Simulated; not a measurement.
PBE against CCSD(T) for AlCl. Each level is taken at its own relaxed geometries (where no basis is named, def2-TZVP; correlated levels with the program's default frozen cores; DFT functionals carry a dispersion term only where D3 is named; B3LYP without a tag has the VWN-RPA local term).

The structure compared is the lowest at CCSD(T) among those that both levels reach and that pass the checks made (modes over 15 cm⁻¹, clear bonding, no singlet with degenerate open orbitals and, where defined, T1 under 0.022 for singlets or 0.03 for open shells and <S²> within 0.1 of the pure value). Its geometry at PBE:

```xyz
2

Al    -0.6711    -0.5818    -0.6176
Cl     0.6711     0.5818     0.6176
```
Charge 0, spin multiplicity 1.

```
quantity                            B3LYP/6-31G*    PBE  r2SCAN  B3LYP (VWN5)   PBE0  MP2/6-31G*  CCSD(T)
----------------------------------  ------------  -----  ------  ------------  -----  ----------  -------
triplet above singlet (kcal/mol)            70.6   66.1    60.2          70.1   64.5        63.7        …
mean Cl–Al bond of the singlet (Å)         2.172  2.164   2.145         2.161  2.146       2.138        …
highest mode of the singlet (cm⁻¹)           457    457     474           458    473         497        …
```

Task: Estimate the withheld CCSD(T) values from the levels shown.

Result: 
- triplet above singlet (kcal/mol), CCSD(T): 68.3
- mean Cl–Al bond of the singlet (Å), CCSD(T): 2.147
- highest mode of the singlet (cm⁻¹), CCSD(T): 481

PBE − CCSD(T): triplet above singlet (kcal/mol) -2.3; mean Cl–Al bond of the singlet (Å) +0.017; highest mode of the singlet (cm⁻¹) -24.

Energy differences are electronic, without zero-point terms. Open shells are unrestricted. Singlets are restricted at MP2/6-31G*. Singlets are unrestricted at B3LYP/6-31G*, PBE, r2SCAN, B3LYP (VWN5), PBE0, CCSD(T). CCSD(T) started from a stationary point reached with PBE0/def2-TZVP. Multiplicity 5 is left out (unconverged or unlike at the two levels, or too high above the lowest end found). The multiplicity alone is fixed; the levels may sit in different spatial states. 

CCSD(T) is a level with limits of its own, so these are differences from it and not errors. Differences are taken before rounding.
Like structures have the same bonds, angles within 12° and torsions within 30°; open shells and d-metal species must also agree within 0.045 Å and 12 % in the top mode, and such a diatomic may not be both longer by over 0.015 Å and stiffer by over 3 % at one level, to screen out the grossest mismatches of electronic state.
Bonds are judged by distance (1.2 times the sum of covalent radii, 1.32 for bridging hydrogen, 1.5 where pieces are held stiffly; atoms across a flat four-ring of two O, N, S or halogen bridges, and doubly bridged s-block atoms, are not joined).
